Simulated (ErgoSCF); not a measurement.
# CH3FO (SMILES OCF) at 4 levels

Aim: a comparison of 4 runs (HF/STO-3G, HF/def2-SVP, B3LYP/6-31G, PBE0/def2-SVP) of CH3FO. 

The results are computed with ErgoSCF 3.8.

## 1. Starting point

The species is CH3FO (6 atoms), meant as a singlet with charge 0. As SMILES, `OCF`. Geometry: relaxed at PBE0-D4/def2-TZVP. This is one conformer, not always the lowest.

Bond lengths: O1–C2 1.370 Å, C2–F3 1.381 Å, O1–H4 0.962 Å, C2–H5 1.096 Å, C2–H6 1.091 Å. Angles: O1–C2–F3 111.1°, O1–C2–H5 112.9°, O1–C2–H6 107.4°, F3–C2–H5 106.3°, F3–C2–H6 107.8°, C2–O1–H4 109.3°, H5–C2–H6 111.3°.

## 2. A single-point energy at HF/STO-3G (run 1)

The input, job.ego:

```
set_nthreads("env")
molecule_inline Angstrom
O       -0.794000      -0.697200      -0.247400
C        0.250200       0.049000       0.230800
F       -0.094100       1.383200       0.323800
H       -0.928700      -0.495100      -1.178000
H        1.136800       0.004900      -0.412500
H        0.472100      -0.308800       1.237300
EOF
scf.output_mulliken_pop = 1
basis = "STO-3G"
scf.max_number_of_iterations = 120
scf.use_diagonalization = 1
tmpdir = "."
charge = 0
run "HF"
```

The basis set STO-3G is read from a file made from the Basis Set Exchange's data (not shown).

Launch:

```
$ ergo job.ego
```

The program printed:

```text
[...]
INSC SCF_general constructor, number of basis functions: 18
[...]
INSC Energy   1 =       -181.55748514405
[...]
INDE E_LUMO =          0.57702889885
[...]
INSC Energy  12 =       -211.00276587888  ( diff     -0.000000000000114 )
[...]
RESC CONVERGED after  12 iterations.
RESC FINAL ENERGY:       -211.00276587888
[...]
INSC SCF: dipole_moment_x [atomic units] =       0.36136175
INSC SCF: dipole_moment_y [atomic units] =      -0.10678125
INSC SCF: dipole_moment_z [atomic units] =      -0.41913263
[...]
```

It took 0.84 s on 1 thread of Arm Neoverse V2, shared host; peak memory 0.26 GiB.

## 3. A single-point energy at HF/def2-SVP (run 2)

The input, ergo.in:

```
set_nthreads("env")
molecule_inline Angstrom
O       -0.794000      -0.697200      -0.247400
C        0.250200       0.049000       0.230800
F       -0.094100       1.383200       0.323800
H       -0.928700      -0.495100      -1.178000
H        1.136800       0.004900      -0.412500
H        0.472100      -0.308800       1.237300
EOF
scf.max_number_of_iterations = 120
tmpdir = "."
scf.use_diagonalization = 1
scf.output_mulliken_pop = 1
basis = "def2-SVP"
run "HF"
```

The basis set def2-SVP is read from a file made from the Basis Set Exchange's data (not shown).

Launch:

```
$ ergo ergo.in
```

The program printed:

```text
[...]
INSC SCF_general constructor, number of basis functions: 57
[...]
INSC Energy   1 =        -84.68486247513
[...]
INDE E_LUMO =          0.17498639394
[...]
INSC Energy  18 =       -213.73863307499  ( diff     -0.000000000000284 )
[...]
RESC CONVERGED after  18 iterations.
RESC FINAL ENERGY:       -213.73863307499
[...]
INSC SCF: dipole_moment_x [atomic units] =       0.51839642
INSC SCF: dipole_moment_y [atomic units] =      -0.37890896
INSC SCF: dipole_moment_z [atomic units] =      -0.52048509
[...]
```

Run time: 8.4 s. Hardware: 1 thread of Arm Neoverse V2, shared host; peak memory 0.26 GiB.

Run 3 isn't shown in full; the table further down has it.

## 4. A single-point energy at PBE0/def2-SVP (run 4)

The input, job.ego:

```
set_nthreads(1)
molecule_inline Angstrom
O  -0.794000 -0.697200 -0.247400
C  0.250200 0.049000 0.230800
F  -0.094100 1.383200 0.323800
H  -0.928700 -0.495100 -1.178000
H  1.136800 0.004900 -0.412500
H  0.472100 -0.308800 1.237300
EOF
scf.max_number_of_iterations = 120
basis = "def2-SVP"
charge = 0
XC.sparse_mode = 0
XC.angint = 41
scf.output_mulliken_pop = 1
tmpdir = "."
XC.radint = 1e-11
scf.use_diagonalization = 1
run "PBE0"
```

The basis set def2-SVP is read from a file made from the Basis Set Exchange's data (not shown).

Launch:

```
$ ergo job.ego
```

The program printed:

```text
[...]
INDF Weighted mixed functional:
[...]
INSC Energy   1 =        -90.58696967339
[...]
INDE E_LUMO =          0.06299700422
[...]
INSC Energy  15 =       -214.57970924418  ( diff     -0.000000000023817 )
[...]
RESC CONVERGED after  15 iterations.
RESC FINAL ENERGY:       -214.57970924418
[...]
INSC SCF: dipole_moment_x [atomic units] =       0.40660612
INSC SCF: dipole_moment_y [atomic units] =      -0.31906387
INSC SCF: dipole_moment_z [atomic units] =      -0.50809493
[...]
```

Wall time 9.3 s (1 thread of Arm Neoverse V2, shared host); peak memory 0.26 GiB.

## 5. All runs side by side

```
run          level  integration grid  radint  angular grid order  energy (Eh)  dipole moment (D)  wall time
  1      HF/STO-3G                 –       –                   –  -211.002766               1.43     0.84 s
  2    HF/def2-SVP                 –       –                   –  -213.738633               2.10      8.4 s
  3    B3LYP/6-31G             Turbo   1e-11                  41  -214.895551               2.11      4.8 s
  4  PBE0/def2-SVP             Turbo   1e-11                  41  -214.579709               1.84      9.3 s
```

## 6. Outcome

```
            quantity          value
 run 4: total energy  -214.57971 Eh
run 4: dipole moment         1.84 D
```

What this shows: The dipole moment runs from 1.43 D (HF/STO-3G) to 2.11 D (B3LYP/6-31G). The two ends differ in method and basis. Totals of different functionals can't be ranked against each other. In run 1 the basis is minimal, so dipoles, gaps and forces are rough. All runs together took 23 s, the longest 9.3 s.
